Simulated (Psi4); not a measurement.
# BH4P− (SMILES [BH2-]P): an attempt with Psi4

Aim: the energy of BH4P−.

The calculation is run with Psi4 1.11.

## (1) The molecule

The species is BH4P− (6 atoms), typed as a doublet with charge -1. SMILES: `[BH2-]P`. Geometry: a GFN2-xTB relaxation, a rough one for these elements and not checked as a minimum.

Bond lengths: B1–P2 1.844 Å, B1–H3 1.195 Å, B1–H4 1.190 Å, P2–H5 1.440 Å, P2–H6 1.441 Å. Angles: B1–P2–H5 104.9°, B1–P2–H6 105.2°, P2–B1–H3 122.3°, P2–B1–H4 117.6°, H5–P2–H6 84.4°, H3–B1–H4 120.1°.

## (2) The input as written

File bh4p.py:

```python
import psi4

psi4.set_memory('1600 MB')
psi4.set_num_threads(1)
psi4.core.set_output_file('run.log', False)

geom = psi4.geometry("""
-1 2
B      0.058330    -0.904490    -0.063420
P      0.594500     0.859390    -0.069700
H     -1.074820    -1.226640     0.137320
H      0.887520    -1.733390    -0.266300
H     -0.421990     1.553630    -0.816460
H     -0.043540     1.451500     1.078550
""")

psi4.set_options(dict(reference='uks', scf_type='disk_df', dft_radial_scheme='mura', basis_guess='3-21G', soscf=True))

result, w = psi4.energy('m11/DZ', return_wfn=True)
print(f'm11/DZ energy: {result:.10f} Eh')
for k, v in sorted(psi4.core.scalar_variables().items()):
    print(f'{k:45s} {v:18.10f}')
```

The run is started by

```sh
$ python bh4p.py
```

run.log:

```text
//>>>>>>>>>>>>>>>>>>>>>>>>>>>>>>>>>>>//
  //       Guess SCF, 3-21G Basis      //
  //<<<<<<<<<<<<<<<<<<<<<<<<<<<<<<<<<<<//

   => Loading Basis Set <=

    Name: 3-21G
    Role: ORBITAL
    Keyword: BASIS

         ---------------------------------------------------------
                           SCF Castup computation
         ---------------------------------------------------------
                                   SCF
                              UKS Reference
                        1 Threads,   1525 MiB Core
         ---------------------------------------------------------

  ==> Geometry <==

    Molecular point group: c1
    Full point group: C1

    Geometry (in Angstrom), charge = -1, multiplicity = 2:

       Center              X                  Y                   Z               Mass
    ------------   -----------------  -----------------  -----------------  -----------------
         B           -0.341504592510    -1.267554593516    -0.004244357350    11.009305360000
         P            0.194665407490     0.496325406484    -0.010524357350    30.973761998420
         H           -1.474654592510    -1.589704593516     0.196495642650     1.007825032230
         H            0.487685407490    -2.096454593516    -0.207124357350     1.007825032230
         H           -0.821824592510     1.190565406484    -0.757284357350     1.007825032230
         H           -0.443374592510     1.088435406484     1.137725642650     1.007825032230

  Running in c1 symmetry.

  Rotational constants: A =      2.87518  B =      0.43585  C =      0.41351 [cm^-1]
  Rotational constants: A =  86195.63329  B =  13066.47878  C =  12396.85262 [MHz]
  Nuclear repulsion =   46.180807373407774

  Charge       = -1
  Multiplicity = 2
  Electrons    = 25
  Nalpha       = 13
  Nbeta        = 12

  ==> Algorithm <==

  SCF Algorithm Type is DF.
  DIIS enabled.
  MOM disabled.
  Fractional occupation disabled.
  Guess Type is SAD.
  Energy threshold   = 1.00e-06
  Density threshold  = 1.00e-06
  Integral threshold = 1.00e-12

  ==> Primary Basis <==

  Basis Set: 3-21G
    Blend: 3-21G
    Number of shells: 20
    Number of basis functions: 30
    Number of Cartesian functions: 30
    Spherical Harmonics?: false
    Max angular momentum: 1

  ==> DFT Potential <==

   => LibXC <=

    Version 7.1.2

   => Composite Functional: M11 <=

    Deriv               =              1
    GGA                 =           TRUE
    Meta                =           TRUE

    Exchange Hybrid     =           TRUE
    MP2 Hybrid          =          FALSE

   => Exchange Functionals <=

    1.0000   XC_HYB_MGGA_X_M11 [omega = 0.2500]

   => Exact (HF) Exchange <=

    0.5720            HF,LR [omega = 0.2500]
    0.4280               HF

   => Correlation Functionals <=

    1.0000    XC_MGGA_C_M11

   => LibXC Density Thresholds  <==

    XC_MGGA_C_M11:  1.00E-15
    XC_HYB_MGGA_X_M11:  1.00E-11

   => Molecular Quadrature <=

    Radial Scheme          =           MURA
    Pruning Scheme         =           NONE
    Nuclear Scheme         =       TREUTLER

    Blocking Scheme        =         OCTREE
    BS radius alpha        =              1
    Pruning alpha          =              1
    Radial Points          =             75
    Spherical Points       =            302
    Total Points           =         131022
    Total Blocks           =           1028
    Max Points             =            256
    Max Functions          =             30
    Weights Tolerance      =       1.00E-15

   => Loading Basis Set <=

    Name: (3-21G AUX)
    Role: JKFIT
    Keyword: DF_BASIS_SCF

  ==> Integral Setup <==

  DFHelper Memory: AOs need 0.008 GiB; user supplied 0.870 GiB.
  SCF_SUBTYPE=INCORE selected. In-core MEM_DF algorithm will be used.
  Using in-core AOs.

  ==> MemDFJK: Density-Fitted J/K Matrices <==

    J tasked:                   Yes
    K tasked:                   Yes
    wK tasked:                  Yes
    Omega:                2.500E-01
    Memory [MiB]:               890
    Algorithm:                 Core
    Schwarz Cutoff:           1E-12
    Mask sparsity (%):       0.2222
    Fitting Condition:        1E-10

   => Auxiliary Basis Set <=

  Basis Set: (3-21G AUX)
    Blend: DEF2-UNIVERSAL-JKFIT
    Number of shells: 87
    Number of basis functions: 324
    Number of Cartesian functions: 324
    Spherical Harmonics?: false
    Max angular momentum: 4

  Cached 100.0% of DFT collocation blocks in 0.248 [GiB].

  Minimum eigenvalue in the overlap matrix is 1.0964917205E-02.
  Reciprocal condition number of the overlap matrix is 2.8634851251E-03.
    Using symmetric orthogonalization.

  ==> Pre-Iterations <==

  SCF Guess: Superposition of Atomic Densities via on-the-fly atomic UHF (no occupation information).

   -------------------------
    Irrep   Nso     Nmo
   -------------------------
     A         30      30
   -------------------------
    Total      30      30
   -------------------------

  ==> Iterations <==

                           Total Energy        Delta E     RMS |[F,P]|

   @DF-UKS iter SAD:  -365.91889337688997   -3.65919e+02   0.00000e+00
   @DF-UKS iter   1:  -366.36777580601006   -4.48882e-01   1.17736e-02 DIIS/ADIIS
   @DF-UKS iter   2:  -366.44780407846707   -8.00283e-02   5.82193e-03 DIIS/ADIIS
```

The script printed:

```text
Traceback (most recent call last):
  File "bh4p.py", line 19, in <module>
    result, w = psi4.energy('m11/DZ', return_wfn=True)
RuntimeError:
Fatal Error: Vx: UKS does not support rotated V builds for MGGA's
```

It took 4.5 s on 1 thread of Intel Xeon 6975P-C (Granite Rapids), shared host; peak memory 0.47 GiB.

## (3) Diagnosis

The run ended with an error.

The log says `Fatal Error: Vx: UKS does not support rotated V builds for MGGA's`. The sound input differs in these keys, not all of which need be the cause: basis guess at its default in place of 3-21G; soscf at its default in place of yes. 
